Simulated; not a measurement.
Two structures of CH4FNO2, closed shell, reached by relaxing down either side of one saddle point (PBE0-D4/def2-TZVP). Energies are electronic, without zero-point energy. Computed with an electronic-structure code (basis: def2-TZVPP and def2-QZVPP); correlated methods freeze the cores. Extrapolation: Hartree–Fock as exp(−7.88 √X), correlation as X^−2.97. First:

H1  (-0.224, 0.152, -1.566)
O2  (-0.294, -0.606, -0.949)
C3  (0.007, -0.161, 0.265)
N4  (-0.055, -1.117, 1.200)
O5  (0.312, 1.003, 0.512)
H6  (0.267, 1.762, -0.806)
F7  (0.139, 1.896, -1.763)
H8  (0.156, -0.874, 2.150)
H9  (-0.308, -2.055, 0.956)
(Å)

Second:

```xyz
9
angstrom
H -0.1555 0.6507 -1.8385
O -0.2927 -0.5891 -0.9658
C -0.0259 -0.2482 0.1839
N -0.0466 -1.0938 1.2216
O 0.3113 0.9871 0.5308
H 0.3013 1.5343 -0.2825
F 0.0213 1.5854 -2.0515
H 0.1779 -0.7747 2.1452
H -0.2910 -2.0517 1.0566
```

Which bonds change from the first to the second?

CH₃NO₂ ([NH2][C]([O])[OH]) + HF → CH₃NO₂ ([NH2][C]([O])[OH]) + HF; bonds formed: H1–F7, O5–H6; bonds broken: H1–O2, H6–F7.

Give the saddle point's structure and its height above each. (An estimate is asked for; the value comes from the calculation.)

The calculation gives: 8.24 kcal/mol above the first and 8.24 kcal/mol above the second (CCSD(T) at an estimated basis limit (MP2 extrapolated from triple and quadruple zeta, plus CCSD(T) − MP2 in triple zeta)).
```csv
atom,x (Å),y (Å),z (Å)
H1,-0.1743,0.3918,-1.5965
O2,-0.2883,-0.5442,-1.0009
C3,-0.0079,-0.1715,0.1879
N4,-0.0492,-1.0678,1.1701
O5,0.3109,1.0337,0.4644
H6,0.2636,1.5449,-0.5258
F7,0.0745,1.6161,-1.7709
H8,0.1692,-0.7859,2.1075
H9,-0.2985,-2.0173,0.9641
```

The T1 diagnostic stays at or below 0.015.

Labels in which every atom is bracketed show which atoms are joined, not bond orders.

For scale, one of the runs: CCSD(T)/def2-TZVPP, 211 basis functions, launched by `dft run in.yaml --threads 4 --pin off --events-out ev --progress --plain --max-ram 9574MiB`. Hardware: 4 CPU threads of an Arm Neoverse V1, shared host. Wall time 110 s; peak host memory 3.4 GiB.
